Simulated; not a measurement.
The same path of FH + H4Si (7 atoms, charge 0, multiplicity 1) was run twice with different band settings. Lost on the way: Si1–H2, F6–H7. Made: Si1–F6, H2–H7.

All numbers below come from an electronic-structure code, RKS PBE0-D4/def2-TZVP.

Relaxed end points:

```xyz
7
Properties=species:S:1:pos:R:3
Si 0.313 -0.001 -0.192
H 0.022 -0.004 1.274
H 1.786 0.001 -0.353
H -0.279 1.219 -0.790
H -0.277 -1.219 -0.794
F -2.628 0.003 1.751
H -1.703 0.001 1.744
```

```xyz
7
Properties=species:S:1:pos:R:3
Si -0.279 0.001 -0.732
H -0.368 -0.003 3.380
H 0.934 0.000 0.119
H -0.327 1.221 -1.572
H -0.328 -1.217 -1.575
F -1.564 0.001 0.225
H -0.835 -0.002 2.796
```

Common settings: movable images 7; spring 5.0 eV/Å²; start path through a guess of the saddle point; force threshold 0.05 eV/Å; iteration limit 60; end points relaxed.

| run | climbing image | optimiser |
| --- | --- | --- |
| 1 | yes | quadratic models (default) |
| 2 | from the first iteration | fire |

Q: What does each run give, and how far can it be trusted?

A: Run 1: converged after 11 iterations, highest image 1.355 eV above the first end. A vibrational analysis at the climbing image gives one clearly imaginary mode, 1132i cm⁻¹: a first-order saddle point.
Run 2: converged after 44 iterations, highest image 1.355 eV above the first end. Neighbouring images differ by up to 1.2 eV, so the band resolves the path poorly. Another band between the same ends (7 images) ends at a top of the same energy, where a vibrational analysis finds 1 clearly imaginary mode.
The orbitals stay closed-shell, which can raise the energy where a bond breaks towards radicals; this wasn't checked here.

Wall time of the runs: PBE0-D4/def2-TZVP relaxation (2 runs, 7 atoms), 15 to 17 s each; PBE0-D4/def2-TZVP vibrational analysis, 30 s; PBE0-D4/def2-TZVP path search (2 runs, 7 atoms), 81 s to 4.8 min each. They ran on 2 threads of Arm Neoverse V1. Launch command: `dft run input.yaml --threads 2 --pin off --max-ram 3072MiB --backend cpu --events-out ev --progress --plain --runs-dir out`. The times give a sense of scale, and aren't a controlled comparison. The hosts were shared with other jobs. The program was a development build.
